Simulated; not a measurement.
Input for the program: R-CCSD(T)/aug-cc-pVTZ on CH2O2 (SMILES O=CO).

Input:
```yaml
crystal:
  periodic: [false, false, false]
  atoms:
    - {symbol: O, position_ang: [-0.98883106, -0.95809852, 3.51586673]}
    - {symbol: C, position_ang: [-0.29865297, -0.09554567, 3.98787041]}
    - {symbol: O, position_ang: [0.51643671, 0.71296691, 3.30597955]}
    - {symbol: H, position_ang: [-0.25017668, 0.14123371, 5.05891226]}
    - {symbol: H, position_ang: [0.46323516, 0.49106359, 2.35391234]}
basis:
  gaussian:
    orbitals: aug-cc-pVTZ
magnetization: {spin_polarized: false}
correlation: {method: ccsd_t, electrons: outside_noble_gas}
scf: {lower_state_search: off}
```

It printed:

```
WARN dft: RAYON_NUM_THREADS=2 ignored (pool sized by the plan → 2); use --threads N
Functional definition: HF
these checks for a lower state are left out or cut short: stability, starts, cluster_reference, orbital_swaps, neighbouring_geometries, increment
integrals: 0.65 GiB planned
1093 factors; integrals over basis functions are off by at most 1.0e-3 eV
mean field: 0.45 GiB planned
mean field evaluation 1: about -5135.7313 eV, gradient 4.1e1 eV
mean field evaluation 2: about -5135.7317 eV, gradient 4.1e1 eV
mean field evaluation 4: about -5138.6611 eV, gradient 3.5e0 eV
mean field evaluation 8: about -5138.7050 eV, gradient 4.4e-1 eV
mean field -5138.70670660 eV, -188.8439883271 hartree, gradient 1.4e-6 eV, S^2 0.000000; 0 other end points of the search recorded, 0 dependent functions left out
3 core orbitals not correlated
reference -5138.70670660 eV, -188.8439883271 hartree; 9, 9 occupied and 172, 172 virtual orbitals, 1093 factors
second order -17.48072298 eV of doubles, -0.00000000 eV of singles
coupled cluster: 1.92 GiB planned
cycle   1  -17.01913716 eV  change    4.6e-1 eV  update   1.0e-1
cycle   2  -17.47447060 eV  change   -4.6e-1 eV  update   3.2e-2
cycle   3  -17.58830681 eV  change   -1.1e-1 eV  update   1.6e-2
cycle   4  -17.56916624 eV  change    1.9e-2 eV  update   4.1e-3
cycle   5  -17.56707601 eV  change    2.1e-3 eV  update   1.8e-3
cycle   6  -17.56810879 eV  change   -1.0e-3 eV  update   5.5e-4
cycle   7  -17.56785387 eV  change    2.5e-4 eV  update   1.9e-4
cycle   8  -17.56772939 eV  change    1.2e-4 eV  update   6.2e-5
cycle   9  -17.56774803 eV  change   -1.9e-5 eV  update   2.6e-5
cycle  10  -17.56775447 eV  change   -6.4e-6 eV  update   1.0e-5
perturbative correction -0.75691535 eV, -0.0278161261 hartree
Total energy: -5157.03137643 eV, -189.5174075223 hartree
Checks for a lower state left out: stability, starts, cluster_reference, orbital_swaps, neighbouring_geometries, increment
```

Self-consistency was reached.

Cost: very roughly 60 core-seconds.
